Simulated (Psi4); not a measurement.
**B2PLYP/cc-pVTZ (density fitting, density fitting for correlation, sweep point 5) run of AlBH4O (SMILES B[O][AlH2])**

What is the vertical ionisation energy of AlBH4O at B2PLYP/cc-pVTZ (density fitting, density fitting for correlation, sweep point 5)? 

The calculation is run with Psi4 1.11.

4 further runs of the same task are left out: 4 set aside as unsound or not needed.

## Step 1: The molecule

The species is AlBH4O (7 atoms), meant as a singlet with charge 0. As SMILES, `B[O][AlH2]`. The shape comes from GFN2-xTB, which is rough for such elements, and wasn't checked as a minimum.

Bond lengths: B1–O2 1.337 Å, O2–Al3 1.663 Å, B1–H4 1.177 Å, B1–H5 1.177 Å, Al3–H6 1.534 Å, Al3–H7 1.534 Å. Angles: B1–O2–Al3 179.9°, O2–B1–H4 119.6°, O2–B1–H5 119.5°, O2–Al3–H6 118.9°, O2–Al3–H7 118.9°, H4–B1–H5 120.9°, H6–Al3–H7 122.3°.

## Step 2: The energy at B2PLYP/cc-pVTZ (density fitting, density fitting for correlation, sweep point 5)

File input.dat:

```
memory 1600 MB

molecule m {
  0 1
  B     -1.239790     0.460500    -0.755050
  O     -0.151010     0.055000    -0.092790
  Al     1.203290    -0.447170     0.732080
  H     -1.722060    -0.243360    -1.565440
  H     -1.702020     1.516540    -0.519180
  H      1.819640     0.486770     1.781480
  H      1.791950    -1.828280     0.418900
  symmetry c1
}

set puream true
set scf_type df
set num_frozen_docc 7
set dft_radial_points 75
set dft_spherical_points 302

energy_value = energy("b2plyp/cc-pVTZ")
```

On the command line:

```
$ psi4 -n 1 input.dat output.dat
```

output.dat:

```text
[...]
  Running in c1 symmetry.
[...]
  Nuclear repulsion =   86.754310919700998
[...]
  Multiplicity = 1
[...]
  Nalpha       = 15
  Nbeta        = 15
[...]
    Number of basis functions: 150
[...]
   @DF-RKS iter   1:  -344.53539904861884   -8.42422e-01   4.34564e-03 ADIIS/DIIS
[...]
   @DF-RKS iter   7:  -344.68650958332756   -5.26672e-08   3.53851e-07 DIIS
[...]
    Orbital Energies [Eh]
    ---------------------
    Doubly Occupied:
       1A    -57.069913     2A    -19.722529     3A     -7.119520
       4A     -4.454981     5A     -2.912618     6A     -2.908040
       7A     -2.906107     8A     -1.135606     9A     -0.641011
      10A     -0.503804    11A     -0.491023    12A     -0.449214
      13A     -0.443552    14A     -0.375166    15A     -0.332921
[...]
  @DF-RKS Final Energy:  -344.68650958332756
   => Energetics <=
    Nuclear Repulsion Energy =             86.7543109197009983
    One-Electron Energy =                -648.6631754752399956
    Two-Electron Energy =                 232.9590567419089382
    DFT Exchange-Correlation Energy =     -15.7367017696974987
    Empirical Dispersion Energy =           0.0000000000000000
    VV10 Nonlocal Energy =                  0.0000000000000000
    Total Energy =                       -344.6865095833275632
[...]
 Multipole Moments:
 ------------------------------------------------------------------------------------
     Multipole            Electronic (a.u.)      Nuclear  (a.u.)        Total (a.u.)
 ------------------------------------------------------------------------------------
 L = 1.  Multiply by 2.5417464519 to convert [e a0] to [Debye]
 Dipole X            :          0.5494136           -0.2943533            0.2550603
 Dipole Y            :         -0.2061000            0.1114919           -0.0946081
 Dipole Z            :          0.3298348           -0.1760965            0.1537383
 Magnitude           :                                                    0.3124771
[...]
```

Wall time 9.9 s (1 thread of Intel Xeon Platinum 8259CL at 2.50GHz (Skylake/Cascade Lake), shared host); peak memory 0.89 GiB.

## Step 3: The doublet cation

File job.in:

```
memory 1600 MB

molecule {
  1 2
  B     -1.239790     0.460500    -0.755050
  O     -0.151010     0.055000    -0.092790
  Al     1.203290    -0.447170     0.732080
  H     -1.722060    -0.243360    -1.565440
  H     -1.702020     1.516540    -0.519180
  H      1.819640     0.486770     1.781480
  H      1.791950    -1.828280     0.418900
  units angstrom
  symmetry c1
}

set basis cc-pVTZ
set reference uks
set puream true
set scf_type df
set num_frozen_docc 7
set dft_radial_points 75
set dft_spherical_points 302
set maxiter 150

e_tot, wfn = energy("b2plyp", return_wfn=True)
```

On the command line:

```
$ psi4 job.in job.out -n 1
```

job.out:

```text
[...]
  Running in c1 symmetry.
[...]
  Nuclear repulsion =   86.754310919700998
[...]
  Multiplicity = 2
[...]
  Nalpha       = 15
  Nbeta        = 14
[...]
    Number of basis functions: 150
[...]
   @DF-UKS iter   1:  -344.14050103194506   -4.47524e-01   4.16726e-03 DIIS/ADIIS
[...]
   @DF-UKS iter  10:  -344.31838227591118   -8.16138e-07   8.17362e-07 DIIS
[...]
   @S^2 Observed:                7.686913134E-01
[...]
    Orbital Energies [Eh]
    ---------------------
    Alpha Occupied:
       1A    -57.296218     2A    -20.061774     3A     -7.386894
       4A     -4.682391     5A     -3.138782     6A     -3.136580
       7A     -3.132968     8A     -1.462554     9A     -0.936284
      10A     -0.816068    11A     -0.772998    12A     -0.754934
      13A     -0.668784    14A     -0.645421    15A     -0.584461
    Alpha Virtual:
      16A     -0.208429    17A     -0.180227    18A     -0.145374
      19A     -0.090188    20A     -0.061190    21A     -0.034295
      22A     -0.022672    23A     -0.003482    24A     -0.001094
      25A      0.026082    26A      0.027774    27A      0.033167
[...]
  @DF-UKS Final Energy:  -344.31838227591118
   => Energetics <=
    Nuclear Repulsion Energy =             86.7543109197009983
    One-Electron Energy =                -640.9911716394072982
    Two-Electron Energy =                 225.4873344999460585
    DFT Exchange-Correlation Energy =     -15.5688560561509526
    Empirical Dispersion Energy =           0.0000000000000000
    VV10 Nonlocal Energy =                  0.0000000000000000
    Total Energy =                       -344.3183822759111763
[...]
 Multipole Moments:
 ------------------------------------------------------------------------------------
     Multipole            Electronic (a.u.)      Nuclear  (a.u.)        Total (a.u.)
 ------------------------------------------------------------------------------------
 L = 1.  Multiply by 2.5417464519 to convert [e a0] to [Debye]
 Dipole X            :         -0.1729464           -0.2943533           -0.4672998
 Dipole Y            :          0.0634200            0.1114919            0.1749119
 Dipole Z            :         -0.1089177           -0.1760965           -0.2850142
 Magnitude           :                                                    0.5746271
[...]
```

It took 17 s on 1 thread of Intel Xeon Platinum 8259CL at 2.50GHz (Skylake/Cascade Lake), shared host; peak memory 0.9 GiB.

## Step 4: Summary of results

At B2PLYP/cc-pVTZ (density fitting, density fitting for correlation, sweep point 5), 7 core orbitals frozen:

| quantity | value |
| --- | --- |
| singlet AlBH4O: total energy | -344.82262 Eh |
| singlet AlBH4O: HOMO energy (SCF part's orbitals) | -9.06 eV |
| singlet AlBH4O: LUMO energy (SCF part's orbitals) | -0.36 eV |
| singlet AlBH4O: HOMO–LUMO gap (SCF part's orbitals) | 8.69 eV |
| doublet cation: total energy | -344.44972 Eh |
| doublet cation: HOMO energy (SCF part's orbitals) (highest over α and β) | -14.99 eV |
| doublet cation: LUMO energy (SCF part's orbitals) (lowest over α and β) | -10.96 eV |
| doublet cation: ⟨S²⟩ | 0.769 |
| vertical ionisation energy (to the doublet cation) | 10.147 eV |

In words: The vertical ionisation energy comes to 10.15 eV (234 kcal/mol). −ε(HOMO) before ionisation, 9.06 eV, is 1.09 eV below this ionisation energy.
